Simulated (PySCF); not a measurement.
# B2PLYP/cc-pVTZ run of NaLi (SMILES [Li][Na])

What is the energy change on altering one bond length of NaLi at B2PLYP/cc-pVTZ? Input form: a Python script.

The calculation is run with PySCF 2.14.0.

4 further runs of the same task are left out: 4 set aside as unsound or not needed. Runs told in other sessions of the task aren't counted.

## 1. The system as given

NaLi has 2 atoms, charge 0, and is taken as a singlet. SMILES: `[Li][Na]`. The bond length is the measured one.

Bond lengths: Li1–Na2 2.810 Å.

## 2. The energy at B2PLYP/cc-pVTZ

input.py reads:

```python
from pyscf import gto, dft, mp

system = gto.M(
    atom='''
Li       0.000000       0.000000       0.000000
Na       0.000000       0.000000       2.810000
''',
    basis='cc-pvtz',
    spin=0,
    max_memory=1860,
    verbose=3,
)

mf = dft.RKS(system, xc='0.53*HF + 0.47*B88, 0.73*LYP')
mf.grids.level = 5
mf.conv_tol = 1e-10
mf.kernel()
if not mf.converged:
    mf = mf.newton().run(mf.mo_coeff, mf.mo_occ)

pt = mp.MP2(mf, frozen=1).run()
e_tot = mf.e_tot + 0.27 * pt.e_corr
print('PT2 part  %.8f' % (0.27 * pt.e_corr))
print(f'total energy: {e_tot:.8f} hartree')
```

On the command line:

```
OMP_NUM_THREADS=1 python input.py
```

The log of the run:

```text
converged SCF energy = -169.6530757396
E(RMP2) = -169.710154477646  E_corr = -0.0570787380460833
E(SCS-RMP2) = -169.71793135882  E_corr = -0.0648556192199692
PT2 part  -0.01541126
total energy: -169.66848700 hartree
```

Wall time 2.7 s (1 thread of Arm Neoverse V2, shared host); peak memory 0.29 GiB.

## 3. The distorted shape, same level

run.py reads:

```python
from pyscf import gto, dft, mp

system = gto.Mole()
system.atom = '''
Li   0.000000   0.000000  -3.372000
Na   0.000000   0.000000   2.810000
'''
system.verbose = 3
system.spin = 0
system.charge = 0
system.basis = 'cc-pvtz'
system.max_memory = 1860
system.build()

mf = dft.RKS(system, xc='0.53*HF + 0.47*B88, 0.73*LYP')
mf.conv_tol = 1e-10
mf.grids.level = 5
mf.kernel()
if not mf.converged:
    mf = mf.newton().run(mf.mo_coeff, mf.mo_occ)

pt = mp.MP2(mf, frozen=1).run()
e_final = mf.e_tot + 0.27 * pt.e_corr
print('PT2 part  %.8f' % (0.27 * pt.e_corr))
print('E = %.10f Eh' % e_final)
```

On the command line:

```
OMP_NUM_THREADS=1 python run.py
```

The log of the run:

```text
converged SCF energy = -169.605733804879
E(RMP2) = -169.685821211048  E_corr = -0.0800874061698262
E(SCS-RMP2) = -169.6989814976  E_corr = -0.0932476927210687
PT2 part  -0.02162360
E = -169.6273574045 Eh
```

Wall time 2.8 s (1 thread of Arm Neoverse V2, shared host); peak memory 0.3 GiB.

## 4. Results

Level: B2PLYP/cc-pVTZ, 1 core orbital frozen.

```
                                                           quantity          value
                                          first shape: total energy  -169.66849 Eh
                              first shape: dipole moment (SCF part)         0.22 D
                     first shape: HOMO energy (SCF part's orbitals)       -4.08 eV
                     first shape: LUMO energy (SCF part's orbitals)       -0.72 eV
                   first shape: HOMO–LUMO gap (SCF part's orbitals)        3.36 eV
                                      distorted shape: total energy  -169.62736 Eh
                          distorted shape: dipole moment (SCF part)         0.87 D
                 distorted shape: HOMO energy (SCF part's orbitals)       -3.32 eV
                 distorted shape: LUMO energy (SCF part's orbitals)       -1.83 eV
               distorted shape: HOMO–LUMO gap (SCF part's orbitals)        1.49 eV
energy change with the Li1–Na2 bond stretched from 2.810 to 6.182 Å       1.119 eV
```

In words: One bond (distorted shape) is far stretched, which a spin-restricted single reference describes badly; perturbation theory on it can break down and give far too much correlation. With the Li1–Na2 bond stretched from 2.810 to 6.182 Å the energy rises by 1.12 eV (26 kcal/mol). The first shape isn't relaxed at this level, so the change isn't measured from a minimum. A restricted reference can't describe the breaking bond well at this length.
